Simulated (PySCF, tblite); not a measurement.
Isomers of C4H5F2 (doublet state), one GFN2-xTB conformer each. Single-point energies are computed at B3LYP/pcH-1 (PySCF, gas phase, no added dispersion term), electronic only. GFN2-xTB treats the open shell by occupation alone, and not every SCF solution was tested for stability.

Task: Rank them by B3LYP/pcH-1 energy, lowest first (kJ/mol).
A. `[F:1][CH:2]([F:3])[C:4]1[CH2:5][CH2:6]1` (doublet state) with F1–C2–C4–C5 29°
B. `[CH3:1]/[C:2](=[C:3]/[F:4])[CH2:5][F:6]` (doublet state) with C1–C2–C5–F6 -55°

Result: A (0.0), B (23.3).

As drawn, the lower has a three-membered ring and two fluorines on one carbon, which the higher lacks. GFN2-xTB itself gives, in the same order: 0.0, 23.4. Both levels put the same isomer lowest.

Task: What happens when harmonic zero-point energies from GFN2-xTB frequencies are added?

Result: 
```csv
SMILES,ZPE (kJ/mol),electronic (kJ/mol),with ZPE (kJ/mol)
FC(F)[C]1CC1,205.6,0.0,0.0
C/C(=[C]/F)CF,206.0,23.3,23.8
```

The zero-point energies span 0.4 kJ/mol. The order is unchanged.

Wall-clock times with 11 atoms in the input: PySCF (2 runs), 29 to 58 s each. They ran on one thread of Arm Neoverse V2 or Intel Xeon at 2.5 GHz. Each time covers all that its run computed. The hosts were shared, so the times are rough.
